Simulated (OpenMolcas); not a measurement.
# C3H9N (SMILES CCCN), step by step

Aim: the energy (HF/ANO-RCC-MB), then a single-point energy (CASSCF(6,6)/ANO-RCC-VDZP), then a single-point energy (CASPT2(6,6)/ANO-RCC-VDZP) of C3H9N. 

Program for the calculation: OpenMolcas 26.06.

### Step 1. The molecule

C3H9N has 13 atoms, charge 0, and is taken as a singlet. SMILES: `CCCN`. Geometry: relaxed at PBE0-D4/def2-TZVP. This is one conformer, not always the lowest.

Bond lengths: C1–C2 1.519 Å, C2–C3 1.526 Å, C3–N4 1.453 Å, C1–H5 1.092 Å, C1–H6 1.094 Å, C1–H7 1.093 Å, C2–H8 1.097 Å, C2–H9 1.096 Å, C3–H10 1.096 Å, C3–H11 1.095 Å, N4–H12 1.013 Å, N4–H13 1.012 Å. Some angles: C1–C2–C3 113.6°, C2–C3–N4 116.6°, C1–C2–H8 109.8°, C1–C2–H9 109.6°, C3–C2–H8 108.9°, C3–C2–H9 108.5°, C2–C1–H5 111.5°, C2–C1–H6 111.0°, C2–C1–H7 111.6°, C2–C3–H10 109.2°.

### Step 2. The energy at HF/ANO-RCC-MB (DKH2) (run 1)

File step1.inp:

```
* C3H9N Hartree-Fock
&GATEWAY
COORD
13
bohr
C     -2.60385363     0.41914125     0.96319341
C     -0.56370530    -1.49042699     0.30802536
C      2.07699798    -0.34449707     0.12774549
N      2.46420287     1.55429974    -1.81697167
H     -4.45786393    -0.47526612     1.11134793
H     -2.20568833     1.34038274     2.77128336
H     -2.75314199     1.89577325    -0.47432126
H     -1.01988519    -2.41431410    -1.49080494
H     -0.53403660    -2.99086954     1.73590242
H      2.57324006     0.51079297     1.94755174
H      3.45215168    -1.85778975    -0.18519316
H      2.01482599     0.85302237    -3.54096881
H      1.34000479     3.07326160    -1.52274131
BASIS=ANO-RCC-MB
GROUP=NoSym
&SEWARD
&SCF
PRORBITALS=1 1
```

Launch:

```bash
$ export MOLCAS_MEM=1860
$ pymolcas step1.inp > step1.log
```

Standard output (excerpt; [...] marks lines left out):

```text
--- Start Module: gateway ---
[...]
--- Stop Module: gateway /rc=_RC_ALL_IS_WELL_ ---
--- Start Module: seward ---
[...]
      Basis functions           29
--- Stop Module: seward /rc=_RC_ALL_IS_WELL_ ---
[...]
--- Start Module: scf ---
[...]
       Convergence after   9 Iterations
[...]
::    Total SCF energy                               -173.1419804835
[...]
      Total spin, S                                     0.0000000000
[...]
      Total electronic charge=   34.000000
      Total            charge=   -0.000000
[...]
      Dipole Moment (debye):
      Origin of the operator (angstrom)=    0.1775    0.0422   -0.0744
                   X= -1.3923E+00               Y= -3.7476E-01               Z= -9.2278E-02           Total=  1.4448E+00
      Quadrupole Moment (debye*angstrom):
[...]
--- Stop Module: scf /rc=_RC_ALL_IS_WELL_ ---
[...]
```

It took 3.6 s on 1 thread of Arm Neoverse V1, shared host; peak memory 0.38 GiB.

### Step 3. The energy at CASSCF(6,6)/ANO-RCC-VDZP (DKH2, RICD fitting) (run 2)

File step2.inp:

```
* C3H9N CASSCF
>>> EXPORT MOLCAS_PRINT=2

&GATEWAY
 Coord
 13
 bohr
 C     -2.60385363     0.41914125     0.96319341
 C     -0.56370530    -1.49042699     0.30802536
 C      2.07699798    -0.34449707     0.12774549
 N      2.46420287     1.55429974    -1.81697167
 H     -4.45786393    -0.47526612     1.11134793
 H     -2.20568833     1.34038274     2.77128336
 H     -2.75314199     1.89577325    -0.47432126
 H     -1.01988519    -2.41431410    -1.49080494
 H     -0.53403660    -2.99086954     1.73590242
 H      2.57324006     0.51079297     1.94755174
 H      3.45215168    -1.85778975    -0.18519316
 H      2.01482599     0.85302237    -3.54096881
 H      1.34000479     3.07326160    -1.52274131
 Basis=ANO-RCC-MB
 Group=NoSym

&SEWARD

&RASSCF
 FileOrb=$CurrDir/step1.ScfOrb
 Spin=1
 Nactel=6 0 0
 Inactive=14
 Ras2=6
 OrbListing=Nothing
>>> COPY $Project.RunFile RUNFIL1
>>> COPY $Project.RasOrb INPORB

&GATEWAY
 Coord
 13
 bohr
 C     -2.60385363     0.41914125     0.96319341
 C     -0.56370530    -1.49042699     0.30802536
 C      2.07699798    -0.34449707     0.12774549
 N      2.46420287     1.55429974    -1.81697167
 H     -4.45786393    -0.47526612     1.11134793
 H     -2.20568833     1.34038274     2.77128336
 H     -2.75314199     1.89577325    -0.47432126
 H     -1.01988519    -2.41431410    -1.49080494
 H     -0.53403660    -2.99086954     1.73590242
 H      2.57324006     0.51079297     1.94755174
 H      3.45215168    -1.85778975    -0.18519316
 H      2.01482599     0.85302237    -3.54096881
 H      1.34000479     3.07326160    -1.52274131
 Basis=ANO-RCC-VDZP
 Group=NoSym
 RICD

&SEWARD
>>> COPY $Project.RunFile RUNFIL2

&EXPBAS

&RASSCF
 FileOrb=$Project.ExpOrb
 Spin=1
 Nactel=6 0 0
 Inactive=14
 Ras2=6
 OrbListing=Nothing
```

Launch:

```bash
$ export MOLCAS_MEM=1860
$ pymolcas step2.inp > step2.log
```

Standard output (excerpt; [...] marks lines left out):

```text
--- Start Module: gateway ---
[...]
--- Stop Module: gateway /rc=_RC_ALL_IS_WELL_ ---
[...]
      Basis functions           29
[...]
      Number of active orbitals                  6
[...]
      Spin quantum number                      0.0
[...]
      Active orbitals                            6
[...]
      Number of CSFs                           175
[...]
      Number of root(s) required                 1
[...]
      Convergence after 21 iterations
[...]
      printout of CI-coefficients larger than  0.05 for root  1
      energy=    -173.190560
      conf/sym  111111     Coeff  Weight
             1  222000  -0.98541 0.97102
            11  220200   0.09129 0.00833
            31  202020   0.07333 0.00538
            39  ud20ud  -0.08270 0.00684
            46  022002   0.05862 0.00344
      Natural orbitals and occupation numbers for root  1
      sym 1:   1.982954   1.977923   1.980600   0.019430   0.020087   0.019006
      ************************************************************************************************************************
      *                                                    Final results                                                     *
[...]
::    RASSCF root number  1 Total energy:   -173.19055967
[...]
      Basis functions          101
[...]
--- Start Module: expbas ---
[...]
--- Stop Module: expbas /rc=_RC_ALL_IS_WELL_ ---
--- Start Module: rasscf ---
[...]
      Convergence after 15 iterations
[...]
      Natural orbitals and occupation numbers for root  1
      sym 1:   1.982321   1.979623   1.981772   0.018211   0.018827   0.019246
      ************************************************************************************************************************
      *                                                    Final results                                                     *
[...]
::    RASSCF root number  1 Total energy:   -173.47477261
[...]
      Total electronic charge=   34.000000
      Total            charge=   -0.000000
[...]
      Dipole Moment (debye):
      Origin of the operator (angstrom)=    0.1775    0.0422   -0.0744
                   X= -1.2856E+00               Y= -4.4174E-01               Z= -3.4096E-02           Total=  1.3598E+00
      Quadrupole Moment (debye*angstrom):
[...]
--- Stop Module: rasscf /rc=_RC_ALL_IS_WELL_ ---
[...]
```

Run time: 14 s. Hardware: 1 thread of Arm Neoverse V1, shared host; peak memory 0.38 GiB.

### Step 4. The energy at CASPT2(6,6)/ANO-RCC-VDZP (DKH2, RICD fitting, ipea shift 0.25 Eh, pt2 variant SS) (run 3)

File step3.inp:

```
&GATEWAY
  Coord
  13
  bohr
  C     -2.60385363     0.41914125     0.96319341
  C     -0.56370530    -1.49042699     0.30802536
  C      2.07699798    -0.34449707     0.12774549
  N      2.46420287     1.55429974    -1.81697167
  H     -4.45786393    -0.47526612     1.11134793
  H     -2.20568833     1.34038274     2.77128336
  H     -2.75314199     1.89577325    -0.47432126
  H     -1.01988519    -2.41431410    -1.49080494
  H     -0.53403660    -2.99086954     1.73590242
  H      2.57324006     0.51079297     1.94755174
  H      3.45215168    -1.85778975    -0.18519316
  H      2.01482599     0.85302237    -3.54096881
  H      1.34000479     3.07326160    -1.52274131
  Basis
  ANO-RCC-VDZP
  Group
  NoSym
  RICD

&SEWARD

&RASSCF
  FileOrb
  $CurrDir/step2.RasOrb
  Spin
  1
  Nactel
  6 0 0
  Inactive
  14
  Ras2
  6
  OrbListing
  Nothing

&CASPT2
  Imaginary
  0.2
```

Launch:

```bash
$ export MOLCAS_MEM=1860
$ pymolcas step3.inp > step3.log
```

Standard output (excerpt; [...] marks lines left out):

```text
--- Start Module: gateway ---
[...]
--- Stop Module: gateway /rc=_RC_ALL_IS_WELL_ ---
[...]
      Basis functions          101
[...]
--- Start Module: rasscf ---
[...]
      Number of active orbitals                  6
[...]
      Spin quantum number                      0.0
[...]
      Active orbitals                            6
[...]
      Number of CSFs                           175
[...]
      Number of root(s) required                 1
[...]
      Convergence after  4 iterations
[...]
      printout of CI-coefficients larger than  0.05 for root  1
      energy=    -173.474773
      conf/sym  111111     Coeff  Weight
             1  222000  -0.98597 0.97213
            11  220200   0.09201 0.00847
            31  202020   0.06680 0.00446
            39  ud20ud  -0.08509 0.00724
            46  022002   0.06093 0.00371
      Natural orbitals and occupation numbers for root  1
      sym 1:   1.982321   1.979622   1.981773   0.018211   0.018827   0.019246
      ************************************************************************************************************************
      *                                                    Final results                                                     *
[...]
::    RASSCF root number  1 Total energy:   -173.47477261
[...]
      Total electronic charge=   34.000000
      Total            charge=   -0.000000
[...]
      Dipole Moment (debye):
      Origin of the operator (angstrom)=    0.1775    0.0422   -0.0744
                   X= -1.2856E+00               Y= -4.4175E-01               Z= -3.4088E-02           Total=  1.3599E+00
      Quadrupole Moment (debye*angstrom):
[...]
--- Stop Module: rasscf /rc=_RC_ALL_IS_WELL_ ---
[...]
--- Start Module: caspt2 ---
[...]
      E2 (Variational):          -0.5836366487
      Total energy:            -174.0584092573
[...]
      Reference weight:           0.84100
[...]
::    CASPT2 Root  1     Total energy:   -174.05840926
[...]
--- Stop Module: caspt2 /rc=_RC_ALL_IS_WELL_ ---
[...]
```

It took 9 s on 1 thread of Arm Neoverse V1, shared host; peak memory 0.083 GiB.

### Step 5. Results

```
                                                       quantity          value
                             run 1, HF/ANO-RCC-MB: total energy  -173.14198 Eh
                            run 1, HF/ANO-RCC-MB: dipole moment         1.44 D
                              run 1, HF/ANO-RCC-MB: HOMO energy      -11.16 eV
                              run 1, HF/ANO-RCC-MB: LUMO energy       12.24 eV
                            run 1, HF/ANO-RCC-MB: HOMO–LUMO gap       23.40 eV
                  run 2, CASSCF(6,6)/ANO-RCC-VDZP: total energy  -173.47477 Eh
run 2, CASSCF(6,6)/ANO-RCC-VDZP: dipole moment (CASSCF density)         1.36 D
                  run 3, CASPT2(6,6)/ANO-RCC-VDZP: total energy  -174.05841 Eh
run 3, CASPT2(6,6)/ANO-RCC-VDZP: dipole moment (CASSCF density)         1.36 D
```

**Reading.** Mulliken charges (run 1, HF/ANO-RCC-MB) run from -0.53 on N4 to +0.22 on H13; they depend strongly on the basis. Mulliken charges (run 2, CASSCF(6,6)/ANO-RCC-VDZP) run from -0.17 on N4 to +0.32 on C3. Mulliken charges (run 3, CASPT2(6,6)/ANO-RCC-VDZP) of the CASSCF density run from -0.17 on N4 to +0.32 on C3.
